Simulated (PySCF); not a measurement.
Structure problem from calculated spectra and properties.

Formula: C2H2Cl4.

* Rotational structure: rotational constants A, B, C: 1.868, 1.103, 1.042 GHz [PBE0-D3(BJ)/def2-SVP]
* Valence photoelectron: vertical ionisation energy: 11.24 eV [ΔSCF CAM-B3LYP/def2-SVPD]
* 13C NMR: chemical shifts (computed TMS as zero) by class: 127.6 (1 C), 67.4 (1 C) ppm [GIAO KT3/pcSseg-2]
* Polarisability: 79.6 au [CAM-B3LYP/def2-SVPD]
* XPS: Cl2p3/2 206.6, Cl2p3/2 206.8 (×3), C1s 293.3, C1s 295.7, Cl1s 2829.2, Cl1s 2829.4 (×3) eV [ΔSCF SCAN, pcX-2 on the ionised atom, pcseg-1 elsewhere, spin-free X2C, 2p3/2 from a spin–orbit splitting computed afterwards within the 2p shell]
* Triplet: lowest triplet excitation (Tamm–Dancoff): 5.90 eV [TDA CAM-B3LYP/def2-SVPD]
* 1H NMR: chemical shifts (computed TMS as zero) by class: 4.19 (2 H) ppm [GIAO KT3/pcSseg-2]

Gas-phase values; electronic properties from PySCF, density fitting. Levels stand in brackets. Isolated species at its PBE0-D3(BJ)/def2-SVP geometry, gas phase. NMR classes are plain means over equivalent atoms (diastereotopic ones count apart unless rotation or inversion swaps them), as if these changed places fast.

Question: What is the compound? Reason from the data.

Answer: Numbering: `[Cl:1][CH2:2][C:3]([Cl:4])([Cl:5])[Cl:6]`. Its formula, C2H2Cl4, gives 0 degrees of unsaturation, so no ring and no π bond. 2 carbons fall into 2 classes; from least to most shielded: CCl3 carbon [C3] (127.6 ppm), sp3 C–Cl carbon [C2] (67.4 ppm). All hydrogens form one class (4.19 ppm): methylene hydrogen. The core levels belong to: Cl2p3/2 206.6 eV, alkyl chlorine [Cl1]; Cl2p3/2 206.8 eV, chlorine of a CCl3 group [Cl4/Cl5/Cl6]; C1s 293.3 eV, sp3 C–Cl carbon [C2]; C1s 295.7 eV, CCl3 carbon [C3]; Cl1s 2829.2 eV, alkyl chlorine [Cl1]; Cl1s 2829.4 eV, chlorine of a CCl3 group [Cl4/Cl5/Cl6]. One atom of each topological class was ionised and stands for its class. The first electron is taken from the HOMO, whose largest Löwdin shares are 0.28 on the alkyl chlorine, 0.25 on each of 2 atoms of one kind (chlorine of a CCl3 group) and 0.15 on a chlorine of a CCl3 group. The optimised geometry has point group Cs and is an asymmetric top. Structure: 1,1,1,2-tetrachloroethane (`ClCC(Cl)(Cl)Cl`). Computed isomers that give other values at the same levels: `ClC(Cl)C(Cl)Cl` (core binding energies: Cl2p3/2 206.8 (×4), C1s 294.6 (×2), Cl1s 2829.4 (×4) eV). The assignments are read from this structure; whether some other isomer fits the data as well wasn't checked. NMR values of atoms bound to several Cl lack the spin–orbit term that these neighbours bring.

Shape of the structure used: `[Cl:1][CH2:2][C:3]([Cl:4])([Cl:5])[Cl:6]`: Cl1–C2–C3–Cl4 -61°.

Cost: 5 timed runs behind this (inputs of 8 atoms) needed 15 s to 1.9 min of wall time each (median 32 s), on one thread (processor not recorded). Of these: PBE0-D3(BJ)/def2-SVP geometry optimisation, 26 s; KT3/pcSseg-2 NMR shielding, 43 s; TDDFT CAM-B3LYP/def2-SVPD, 1.9 min. The times give a sense of scale, and aren't a controlled comparison.
